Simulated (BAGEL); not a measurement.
# BH3SO (SMILES OBS): levels of theory compared

Wanted: a comparison of 3 runs (HF/3-21G, HF/6-31G*, HF/def2-TZVP) of BH3SO. 

Program for the calculation: BAGEL 1.2.2.

### 1 The molecule

The species is BH3SO (6 atoms), meant as a singlet with charge 0. SMILES: `OBS`. The B2–H5 distance was set to 1.789 Å, away from the relaxed value. At this shape a bond of the SMILES string is far longer than usual.

Bond lengths: O1–B2 1.351 Å, B2–S3 1.813 Å, O1–H4 0.961 Å, S3–H6 1.340 Å. Angles: O1–B2–S3 121.4°, B2–O1–H4 115.3°, B2–S3–H6 96.0°. A long bond or contact: B2–H5 1.789 Å.

### 2 The energy at HF/3-21G (density fitting with qzvpp-jkfit) (run 1)

input.json

```json
{ "bagel" : [

{
  "title" : "molecule",
  "basis" : "3-21g",
  "df_basis" : "qzvpp-jkfit",
  "angstrom" : true,
  "geometry" : [
    { "atom" : "O", "xyz" : [      -1.524241,      -0.397344,      -0.709906 ] },
    { "atom" : "B", "xyz" : [      -0.365241,      -0.137244,      -0.066206 ] },
    { "atom" : "S", "xyz" : [      -0.082941,      -0.699444,       1.633994 ] },
    { "atom" : "H", "xyz" : [      -2.172941,      -0.894044,      -0.203506 ] },
    { "atom" : "H", "xyz" : [       0.894300,       0.783600,      -0.941900 ] },
    { "atom" : "H", "xyz" : [       1.151859,      -0.190344,       1.746994 ] }
  ]
},

{
  "title" : "hf"
},

{
  "title" : "print",
  "file" : "orbitals.molden",
  "orbitals" : true
}

]}
```

The run is started by

```
$ BAGEL_NUM_THREADS=1 BAGEL input.json > input.out
```

The program printed:

```text
* using 1 threads per process

  ===============================================================
  ===============================================================

  *** Geometry ***

  { "atom" : "O", "xyz" : [     -2.880398,     -0.750871,     -1.341528 ] },
  { "atom" : "B", "xyz" : [     -0.690205,     -0.259354,     -0.125111 ] },
  { "atom" : "S", "xyz" : [     -0.156736,     -1.321758,      3.087801 ] },
  { "atom" : "H", "xyz" : [     -4.106263,     -1.689498,     -0.384571 ] },
  { "atom" : "H", "xyz" : [      1.689982,      1.480789,     -1.779933 ] },
  { "atom" : "H", "xyz" : [      2.176698,     -0.359698,      3.301340 ] },

  Number of auxiliary basis functions:      334

  Since a DF basis is specified, we compute 2- and 3-index integrals:
    o Being stored without compression. Storage requirement is 0.004 GB

  Number of basis functions:       37
  Number of electrons      :       32

    * METHOD: MOLECULE                             0.07

  *** RHF ***

  === Nuclear Repulsion ===
    87.0935330164

      * DIIS with orbital gradients will be used.

  === RHF iteration (3-21g) ===
      0       -496.17760743          0.03033436           0.01
      1       -496.25190935          0.01827816           0.01
      2       -496.27924421          0.00201731           0.01
      3       -496.28008731          0.00033062           0.01
      4       -496.28012168          0.00010818           0.01
      5       -496.28012546          0.00002049           0.01
      6       -496.28012563          0.00000564           0.01
      7       -496.28012564          0.00000138           0.01
      8       -496.28012564          0.00000069           0.01
      9       -496.28012564          0.00000018           0.01
     10       -496.28012564          0.00000005           0.01
     11       -496.28012564          0.00000001           0.01
     12       -496.28012564          0.00000000           0.01
    * SCF iteration converged.

    * Permanent dipole moment:
           (    0.181272,     0.215407,    -0.330781) a.u.

    * METHOD: HF                                   0.19

    * METHOD: PRINT                                0.00

  ===============================================================
```

Run time: 0.42 s. Hardware: 1 thread of Arm Neoverse V1, shared host.

### 3 A single-point energy at HF/6-31G(d) (density fitting with qzvpp-jkfit, spherical functions) (run 2)

input.json

```json
{ "bagel" : [

{
  "title" : "molecule",
  "basis" : "6-31gs.json",
  "df_basis" : "qzvpp-jkfit",
  "angstrom" : "true",
  "geometry" : [
    { "atom" : "O", "xyz" : [   -1.524241,   -0.397344,   -0.709906 ] },
    { "atom" : "B", "xyz" : [   -0.365241,   -0.137244,   -0.066206 ] },
    { "atom" : "S", "xyz" : [   -0.082941,   -0.699444,    1.633994 ] },
    { "atom" : "H", "xyz" : [   -2.172941,   -0.894044,   -0.203506 ] },
    { "atom" : "H", "xyz" : [    0.894300,    0.783600,   -0.941900 ] },
    { "atom" : "H", "xyz" : [    1.151859,   -0.190344,    1.746994 ] }
  ]
},
{ "title" : "hf" },
{ "title" : "print", "file" : "orbitals.molden", "orbitals" : "true" }

]}
```

The basis set 6-31G* is read from a file made from the Basis Set Exchange's data (not shown).

The run is started by

```
$ BAGEL_NUM_THREADS=1 BAGEL input.json > input.out
```

The program printed:

```text
* using 1 threads per process

  ===============================================================
  ===============================================================

  *** Geometry ***

  { "atom" : "O", "xyz" : [     -2.880398,     -0.750871,     -1.341528 ] },
  { "atom" : "B", "xyz" : [     -0.690205,     -0.259354,     -0.125111 ] },
  { "atom" : "S", "xyz" : [     -0.156736,     -1.321758,      3.087801 ] },
  { "atom" : "H", "xyz" : [     -4.106263,     -1.689498,     -0.384571 ] },
  { "atom" : "H", "xyz" : [      1.689982,      1.480789,     -1.779933 ] },
  { "atom" : "H", "xyz" : [      2.176698,     -0.359698,      3.301340 ] },

  Number of auxiliary basis functions:      334

  Since a DF basis is specified, we compute 2- and 3-index integrals:
    o Being stored without compression. Storage requirement is 0.007 GB

  Number of basis functions:       52
  Number of electrons      :       32

    * METHOD: MOLECULE                             0.09

  *** RHF ***

  === Nuclear Repulsion ===
    87.0935330164

      * DIIS with orbital gradients will be used.

  === RHF iteration (6-31gs.json) ===
      0       -498.64451786          0.02667731           0.02
      1       -498.74227041          0.01695288           0.01
      2       -498.79256126          0.00214065           0.01
      3       -498.79411598          0.00037883           0.01
      4       -498.79417369          0.00010956           0.01
      5       -498.79417985          0.00003283           0.01
      6       -498.79418051          0.00000958           0.01
      7       -498.79418058          0.00000291           0.01
      8       -498.79418059          0.00000111           0.01
      9       -498.79418059          0.00000030           0.02
     10       -498.79418059          0.00000011           0.01
     11       -498.79418059          0.00000003           0.01
     12       -498.79418059          0.00000001           0.01
    * SCF iteration converged.

    * Permanent dipole moment:
           (    0.254904,     0.308905,    -0.479815) a.u.

    * METHOD: HF                                   0.27

    * METHOD: PRINT                                0.01

  ===============================================================
```

Wall time 0.52 s (1 thread of Arm Neoverse V1, shared host).

### 4 A single-point energy at HF/def2-TZVP (density fitting with qzvpp-jkfit) (run 3)

Changes to input.json since step 3:

```diff
@@ -4,3 +4,3 @@
   "title" : "molecule",
-  "basis" : "6-31gs.json",
+  "basis" : "def2-tzvp.json",
   "df_basis" : "qzvpp-jkfit",
@@ -16,4 +16,10 @@
 },
-{ "title" : "hf" },
-{ "title" : "print", "file" : "orbitals.molden", "orbitals" : "true" }
+{
+  "title" : "hf"
+},
+{
+  "title" : "print",
+  "file" : "orbitals.molden",
+  "orbitals" : "true"
+}
```

The basis set def2-TZVP is read from a file made from the Basis Set Exchange's data (not shown).

The run is started by

```
$ BAGEL_NUM_THREADS=1 BAGEL input.json > input.out
```

The program printed:

```text
* using 1 threads per process

  ===============================================================
  ===============================================================

  *** Geometry ***

  { "atom" : "O", "xyz" : [     -2.880398,     -0.750871,     -1.341528 ] },
  { "atom" : "B", "xyz" : [     -0.690205,     -0.259354,     -0.125111 ] },
  { "atom" : "S", "xyz" : [     -0.156736,     -1.321758,      3.087801 ] },
  { "atom" : "H", "xyz" : [     -4.106263,     -1.689498,     -0.384571 ] },
  { "atom" : "H", "xyz" : [      1.689982,      1.480789,     -1.779933 ] },
  { "atom" : "H", "xyz" : [      2.176698,     -0.359698,      3.301340 ] },

  Number of auxiliary basis functions:      334

  Since a DF basis is specified, we compute 2- and 3-index integrals:
    o Being stored without compression. Storage requirement is 0.037 GB

  Number of basis functions:      117
  Number of electrons      :       32

    * METHOD: MOLECULE                             0.15

  *** RHF ***

  === Nuclear Repulsion ===
    87.0935330164

      * DIIS with orbital gradients will be used.

  === RHF iteration (def2-tzvp.json) ===
      0       -498.67493379          0.02185880           0.04
      1       -498.79549265          0.01543808           0.04
      2       -498.88002868          0.00167231           0.04
      3       -498.88217758          0.00034657           0.04
      4       -498.88228149          0.00011903           0.04
      5       -498.88229423          0.00002994           0.04
      6       -498.88229512          0.00000962           0.04
      7       -498.88229520          0.00000279           0.04
      8       -498.88229521          0.00000099           0.04
      9       -498.88229521          0.00000041           0.04
     10       -498.88229521          0.00000015           0.04
     11       -498.88229521          0.00000005           0.04
     12       -498.88229521          0.00000001           0.04
     13       -498.88229521          0.00000001           0.04
    * SCF iteration converged.

    * Permanent dipole moment:
           (    0.269851,     0.346162,    -0.555131) a.u.

    * METHOD: HF                                   0.72

    * METHOD: PRINT                                0.03

  ===============================================================
```

Wall time 1.1 s (1 thread of Arm Neoverse V1, shared host); peak memory 0.11 GiB.

### 5 Overview of the runs

| run | level | energy (Eh) | dipole moment (D) | HOMO energy (eV) | LUMO energy (eV) | wall time |
| --- | --- | --- | --- | --- | --- | --- |
| 1 | HF/3-21G (density fitting with qzvpp-jkfit) | -496.280126 | 1.10 | -10.69 | 3.83 | 0.42 s |
| 2 | HF/6-31G* (density fitting with qzvpp-jkfit, spherical functions) | -498.794181 | 1.59 | -10.67 | 3.78 | 0.52 s |
| 3 | HF/def2-TZVP (density fitting with qzvpp-jkfit) | -498.882295 | 1.80 | -10.72 | 2.98 | 1.1 s |

### 6 Outcome

| quantity | value |
| --- | --- |
| run 3: total energy | -498.88230 Eh |
| run 3: dipole moment | 1.80 D |
| run 3: HOMO energy | -10.72 eV |
| run 3: LUMO energy | 2.98 eV |
| run 3: HOMO–LUMO gap | 13.70 eV |

In words: The dipole moment (its size) runs from 1.10 D (HF/3-21G) to 1.80 D (HF/def2-TZVP). The HOMO–LUMO gap runs from 13.70 eV (HF/def2-TZVP) to 14.52 eV (HF/3-21G). All runs together took 2 s, the longest 1.1 s.
